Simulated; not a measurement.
The input, for the program:

```yaml
crystal:
  periodic: [false, false, false]
  atoms:
    - {symbol: Ga, position_ang: [0.000000, 0.008034, 1.094964]}
    - {symbol: P, position_ang: [0.000000, 0.147884, -2.166826]}
    - {symbol: O, position_ang: [0.000000, -0.420759, -0.666983]}
    - {symbol: H, position_ang: [0.000000, 1.578648, 1.430522]}
basis:
  gaussian: {orbitals: def2-SVP}
total_charge: 1
magnetization: {spin_polarized: false, initial_magnetization: 4}
correlation: {method: fic_mrcisd_q, electrons: outside_noble_gas, active_space: {window: {electrons: 6, orbitals: 6}, places: [1, 2]}}
```

```sh
$ dft run in.yaml --threads 1 --pin off --events-out ev --progress --plain --max-ram 2393MiB
```

(1) One thing in this input was set wrong on purpose, beside settings that are merely unusual. What is the gravest fault, and what does the program do?

Answers

(1) Two definitions of the active space. How the run ends: refused.
```
Error: invalid value for `correlation.active_space`: name one of window, places and ras
```

Cost: the run behind this (4 atoms in its input) lasted 0.03 s of wall time on one thread of Arm Neoverse V2. The host was shared, so the time is rough. The program was a development build.
